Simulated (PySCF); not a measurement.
Isomers of C3H6O3, one GFN2-xTB conformer each. Single-point energies are computed at PBE0/pcSseg-1 (PySCF, gas phase, no added dispersion term), electronic only.

```json
{"SMILES": "COCC(=O)O", "GFN2-xTB relative energy (kcal/mol)": "17.4"}
{"SMILES": "COC(=O)OC", "GFN2-xTB relative energy (kcal/mol)": "0.0"}
{"SMILES": "C1OCOCO1", "GFN2-xTB relative energy (kcal/mol)": "13.7"}
```

Conformers: `[CH3:1][O:2][CH2:3][C:4](=[O:5])[OH:6]` with C1–O2–C3–C4 -70°, O2–C3–C4–O5 5°, C3–C4–O6–H 180°; `[CH3:1][O:2][C:3](=[O:4])[O:5][CH3:6]` with C1–O2–C3–O4 0°, O2–C3–O5–C6 180°; `[CH2:1]1[O:2][CH2:3][O:4][CH2:5][O:6]1` with O6–C1–O2–C3 -56°, C1–O2–C3–O4 56°, O2–C3–O4–C5 -56°, C3–O4–C5–O6 56°.

What does PBE0/pcSseg-1 give for the same structures?

```csv
SMILES,PBE0/pcSseg-1 E (Eh),PBE0/pcSseg-1 (kcal/mol),GFN2-xTB (kcal/mol),point group
COC(=O)OC,-343.19979,0.0,0.0,C2v
COCC(=O)O,-343.18739,7.8,17.4,C1
C1OCOCO1,-343.16055,24.6,13.7,C3v
```

Both levels put the same isomer lowest; measured from each level's own lowest isomer, the values differ by up to 10.9 kcal/mol (C1OCOCO1: 13.7 against 24.6). As drawn, the lowest has a C=O bond and a C(=O)–O unit, which the highest lacks.

Which frontier levels, dipoles and rotational constants go with these structures?

| SMILES | HOMO (eV, PBE0/pcSseg-1) | LUMO (eV) | dipole (D) | A, B, C (MHz) |
| --- | --- | --- | --- | --- |
| COC(=O)OC | -8.42 | 1.24 | 0.27 | 10616, 2370, 1986 |
| COCC(=O)O | -7.53 | 0.15 | 2.03 | 7772, 2389, 2005 |
| C1OCOCO1 | -8.05 | 1.59 | 1.94 | 5319, 5318, 2948 |

Timing: 3 timed runs behind this (PBE0/pcSseg-1 NMR shielding; inputs of 12 atoms) took 9.4 to 12 s of wall time each, on one thread (processor not recorded).
